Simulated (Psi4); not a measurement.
**B3LYP/aug-cc-pVDZ (sweep point 5) run of AlH3 (SMILES [H][Al]([H])[H])**

What is the vertical ionisation energy of AlH3 at B3LYP/aug-cc-pVDZ (sweep point 5)? 

The results are computed with Psi4 1.11.

4 further runs of the same task are left out: 4 set aside as unsound or not needed.

## Step 1: The structure to begin with

The species is AlH3 (4 atoms), meant as a singlet with charge 0. As SMILES, `[H][Al]([H])[H]`. Geometry: a GFN2-xTB relaxation, a rough one for these elements and not checked as a minimum.

Bond lengths: Al1–H2 1.553 Å, Al1–H3 1.553 Å, Al1–H4 1.553 Å. Angles: H2–Al1–H3 120.0°, H2–Al1–H4 120.0°, H3–Al1–H4 120.0°.

## Step 2: A single-point energy at B3LYP/aug-cc-pVDZ (sweep point 5)

input.dat

```
memory 1600 mb

molecule m {
  0 1
  Al    -0.000010    -0.000020     0.000020
  H      1.552650    -0.030520     0.014610
  H     -0.749810     1.359840    -0.019120
  H     -0.802830    -1.329300     0.004480
  units angstrom
  symmetry c1
}

set {
  reference            rks
  puream               true
  scf_type             pk
  dft_radial_points    75
  dft_spherical_points 302
}

energy_value, wavefunction = energy("b3lyp/aug-cc-pVDZ", return_wfn=True)
```

Run with:

```sh
$ psi4 input.dat output.dat -n 1
```

output.dat:

```text
[...]
  Running in c1 symmetry.
[...]
  Nuclear repulsion =   13.879459646128723
[...]
  Multiplicity = 1
[...]
  Nalpha       = 8
  Nbeta        = 8
[...]
    Number of basis functions: 54
[...]
   @RKS iter   1:  -244.18589452830108   -4.11083e-01   3.38273e-03 ADIIS/DIIS
[...]
   @RKS iter   5:  -244.21831166904502   -1.57226e-07   5.30312e-07 DIIS
[...]
    Orbital Energies [Eh]
    ---------------------
    Doubly Occupied:
       1A    -56.055886     2A     -4.141633     3A     -2.699951
       4A     -2.691244     5A     -2.691244     6A     -0.428447
       7A     -0.309518     8A     -0.309511
[...]
  @RKS Final Energy:  -244.21831166904502
   => Energetics <=
    Nuclear Repulsion Energy =             13.8794596461287227
    One-Electron Energy =                -366.1656091772069885
    Two-Electron Energy =                 124.0026633328270833
    DFT Exchange-Correlation Energy =     -15.9348254707938342
    Empirical Dispersion Energy =           0.0000000000000000
    VV10 Nonlocal Energy =                  0.0000000000000000
    Total Energy =                       -244.2183116690450220
[...]
 Multipole Moments:
 ------------------------------------------------------------------------------------
     Multipole            Electronic (a.u.)      Nuclear  (a.u.)        Total (a.u.)
 ------------------------------------------------------------------------------------
 L = 1.  Multiply by 2.5417464519 to convert [e a0] to [Debye]
 Dipole X            :         -0.0000640            0.0000350           -0.0000290
 Dipole Y            :         -0.0001300            0.0000699           -0.0000601
 Dipole Z            :          0.0001326           -0.0000787            0.0000539
 Magnitude           :                                                    0.0000858
[...]
```

Wall time 3.9 s (1 thread of Intel Xeon Platinum 8488C (Sapphire Rapids), shared host); peak memory 0.44 GiB.

## Step 3: The doublet cation, same level

alh3.inp

```
memory 1600 MB

molecule {
  1 2
  Al    -0.000010    -0.000020     0.000020
  H      1.552650    -0.030520     0.014610
  H     -0.749810     1.359840    -0.019120
  H     -0.802830    -1.329300     0.004480
  symmetry c1
}

set {
  reference            uks
  puream               true
  scf_type             pk
  dft_radial_points    75
  dft_spherical_points 302
  maxiter              150
}

energy('b3lyp/aug-cc-pVDZ')
```

Run with:

```sh
$ psi4 -i alh3.inp -o alh3.out -n 1
```

alh3.out:

```text
[...]
  Running in c1 symmetry.
[...]
  Nuclear repulsion =   13.879459646128723
[...]
  Multiplicity = 2
[...]
  Nalpha       = 8
  Nbeta        = 7
[...]
    Number of basis functions: 54
[...]
   @UKS iter   1:  -243.78634255295370   -1.15310e-02   2.28613e-03 DIIS/ADIIS
[...]
   @UKS iter  13:  -243.80477574038747   -1.53475e-07   4.78317e-07 DIIS
[...]
   @S^2 Observed:                7.606036688E-01
[...]
    Orbital Energies [Eh]
    ---------------------
    Alpha Occupied:
       1A    -56.372179     2A     -4.452708     3A     -3.008856
       4A     -3.008018     5A     -3.000067     6A     -0.750451
       7A     -0.638946     8A     -0.586782
    Alpha Virtual:
       9A     -0.313201    10A     -0.217736    11A     -0.188212
      12A     -0.176470    13A     -0.145235    14A     -0.120255
      15A     -0.109754    16A     -0.109540    17A     -0.101163
      18A     -0.085949    19A     -0.042240    20A     -0.037660
      21A     -0.034358    22A     -0.013912    23A      0.028502
      24A      0.031156    25A      0.056093    26A      0.059929
[...]
  @UKS Final Energy:  -243.80477574038747
   => Energetics <=
    Nuclear Repulsion Energy =             13.8794596461287227
    One-Electron Energy =                -361.2723771728117867
    Two-Electron Energy =                 119.2786999884232984
    DFT Exchange-Correlation Energy =     -15.6905582021277308
    Empirical Dispersion Energy =           0.0000000000000000
    VV10 Nonlocal Energy =                  0.0000000000000000
    Total Energy =                       -243.8047757403874982
[...]
 Multipole Moments:
 ------------------------------------------------------------------------------------
     Multipole            Electronic (a.u.)      Nuclear  (a.u.)        Total (a.u.)
 ------------------------------------------------------------------------------------
 L = 1.  Multiply by 2.5417464519 to convert [e a0] to [Debye]
 Dipole X            :          0.5267605            0.0000350            0.5267955
 Dipole Y            :         -0.0098051            0.0000699           -0.0097352
 Dipole Z            :          0.0050602           -0.0000787            0.0049815
 Magnitude           :                                                    0.5269090
[...]
```

Run time: 6 s. Hardware: 1 thread of Intel Xeon Platinum 8488C (Sapphire Rapids), shared host; peak memory 0.44 GiB.

## Step 4: Summary of results

At B3LYP/aug-cc-pVDZ (sweep point 5):

| quantity | value |
| --- | --- |
| singlet AlH3: total energy | -244.21831 Eh |
| singlet AlH3: dipole moment | 0.00 D |
| singlet AlH3: HOMO energy | -8.42 eV |
| singlet AlH3: LUMO energy | -2.01 eV |
| singlet AlH3: HOMO–LUMO gap | 6.41 eV |
| doublet cation: total energy | -243.80478 Eh |
| doublet cation: HOMO energy (highest over α and β) | -15.08 eV |
| doublet cation: LUMO energy (lowest over α and β) | -14.08 eV |
| doublet cation: ⟨S²⟩ | 0.761 |
| vertical ionisation energy (to the doublet cation) | 11.253 eV |

The vertical ionisation energy comes to 11.25 eV (259 kcal/mol). The negative HOMO energy of the first species, 8.42 eV, lies 2.83 eV below that difference.
